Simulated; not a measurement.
C4H5, SMILES C=[C]C=C, a rigid torsion scan

Computed with the DFT code, driven from Python.

`c4h5_torsion.py`
```python
"""Energy of C4H5 as one group turns about a bond."""

import dft
from ase import Atoms

atoms = Atoms(["C", "C", "C", "C", "H", "H", "H", "H", "H"], positions=[
    (-1.7288, 0.7158, 0.1071),
    (-0.5597, 0.4668, -0.4718),
    (0.4882, -0.3091, 0.2003),
    (1.6468, -0.5407, -0.4062),
    (-1.9514, 0.3522, 1.1028),
    (-2.4746, 1.292, -0.4229),
    (0.3233, -0.6992, 1.198),
    (1.8409, -0.1639, -1.4032),
    (2.4154, -1.1139, 0.0957),
])

# relax first, so that the scan starts from a minimum
first = (
    dft.Crystal.molecule_from_ase(atoms).calculation()
    .basis(gaussian="6-31G*")
    .functional("r2scan")
    .spin("collinear", total=1)
    .relax(force_tolerance=0.02, max_steps=80)
)
atoms.positions = first.run(threads=1, pin="off").report["positions_ang"]

start = atoms.get_dihedral(1, 2, 3, 7)
energies = {}
for turn in range(0, 360, 30):
    turned = atoms.copy()
    turned.set_dihedral(1, 2, 3, 7, start + turn, indices=[3, 7, 8])
    job = (
        dft.Crystal.molecule_from_ase(turned).calculation()
        .basis(gaussian="6-31G*")
        .functional("r2scan")
        .spin("collinear", total=1)
    )
    energies[round((start + turn) % 360)] = job.run(threads=1, pin="off").report["free_energy_ev"]
floor = min(energies.values())
print("dihedral C1-C2-C3-H7 (deg)   E - E(min) (kcal/mol)")
for angle, e in sorted(energies.items()):
    print(f"{angle:8d} {23.060548 * (e - floor):14.3f}  " + "#" * int(30 * (e - floor) / max(max(energies.values()) - floor, 1e-9)))
```

```console
$ python c4h5_torsion.py
dihedral C1-C2-C3-H7 (deg)   E - E(min) (kcal/mol)
      30         10.596  ######
      60         37.022  #####################
      90         51.358  ##############################
     120         37.078  #####################
     150         10.642  ######
     180          0.001
     210         10.596  ######
     240         37.022  #####################
     270         51.358  #############################
     300         37.079  #####################
     330         10.642  ######
     360          0.000
```

The scan is rigid and the energies are electronic, in a modest basis. With rigid groups the curve can differ much from the relaxed path, the start wasn't checked as a minimum of this torsion, and equivalent turns needn't return to the same energy. The run takes the species as open-shell (spin multiplicity 2), which needn't be its ground state. The expectation value of S² is noticeably off S(S+1) in at least one run, so that state is spin-contaminated. Finished in 2.9 min on 1 thread of Arm Neoverse V2, with other jobs on the host, peak memory 0.27 GiB.
